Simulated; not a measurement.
The input, for the program:

```yaml
crystal:
  periodic: [false, false, false]
  atoms:
    - {symbol: Al, position_ang: [0.000000, 0.000000, 0.008471]}
    - {symbol: O, position_ang: [0.000000, 0.000000, -1.585277]}
    - {symbol: H, position_ang: [0.000000, 0.000000, 1.576806]}
basis:
  gaussian: {orbitals: 6-31G}
magnetization: {spin_polarized: false, initial_magnetization: 2}
correlation: {method: ccsdtq, electrons: outside_noble_gas}
```

```sh
$ dft run in.yaml --threads 1 --pin off --events-out ev --progress --plain --max-ram 2393MiB
```

The program prints:

```
445 factors; integrals over basis functions are off by at most 5.4e-8 eV
mean field evaluation 1: about -8621.3359 eV, gradient 4.2e1 eV
mean field evaluation 2: about -8621.3452 eV, gradient 4.2e1 eV
mean field evaluation 4: about -8627.7573 eV, gradient 7.1e0 eV
mean field evaluation 8: about -8629.3718 eV, gradient 5.0e-1 eV
mean field evaluation 16: about -8629.3773 eV, gradient 1.5e-6 eV
mean field evaluation 32: about -8630.3285 eV, gradient 4.2e-5 eV
mean field evaluation 64: about -8625.3139 eV, gradient 2.6e1 eV
mean field evaluation 96: about -8630.1758 eV, gradient 8.4e-5 eV
mean field evaluation 128: about -8629.0084 eV, gradient 1.1e-3 eV
mean field evaluation 160: about -8629.8842 eV, gradient 2.2e-6 eV
...
cycle  22  -3.80170766 eV  change   -2.2e-6 eV  update   1.9e-5
cycle  23  -3.80170807 eV  change   -4.2e-7 eV  update   1.1e-5
cycle  24  -3.80170882 eV  change   -7.5e-7 eV  update   6.1e-6
cycle  25  -3.80171033 eV  change   -1.5e-6 eV  update   3.7e-6
cycle  26  -3.80171154 eV  change   -1.2e-6 eV  update   3.2e-6
cycle  27  -3.80171067 eV  change    8.7e-7 eV  update   2.5e-6
cycle  28  -3.80170974 eV  change    9.3e-7 eV  update   2.2e-6
cycle  29  -3.80170781 eV  change    1.9e-6 eV  update   1.7e-6
cycle  30  -3.80170700 eV  change    8.1e-7 eV  update   1.5e-6
cycle  31  -3.80170666 eV  change    3.4e-7 eV  update   1.2e-6
Total energy: -8634.05622759 eV, -317.2957139903 hartree
```

For the same geometry and basis UCCSDTQ lies 0.4 meV lower.

Ran on 1 thread of AMD EPYC 7R43, shared host: 70 s wall, 0.38 GiB peak host memory.
